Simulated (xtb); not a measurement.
A geometry relaxed with GFN2-xTB in xtb 6.7.1, charge 0, multiplicity 1:

```xyz
6

C     -0.4867     0.0159     0.0185
C      0.9480    -0.0310    -0.0361
N      2.0892    -0.0683    -0.0796
H     -0.9016    -0.6458    -0.7407
H     -0.8241    -0.3058     1.0030
H     -0.8248     1.0349    -0.1651
```

### Question
Write the SMILES and the bond lengths and angles.

### Answer
`CC#N`
Bonds (Å): C1–C2 1.437, C1–H4 1.089, C1–H5 1.089, C1–H6 1.089, C2–N3 1.143. Angles (°): C2–C1–H4 109.5, C2–C1–H5 109.5, C2–C1–H6 109.5, H4–C1–H5 109.4, H4–C1–H6 109.4, H5–C1–H6 109.4, C1–C2–N3 180.0.
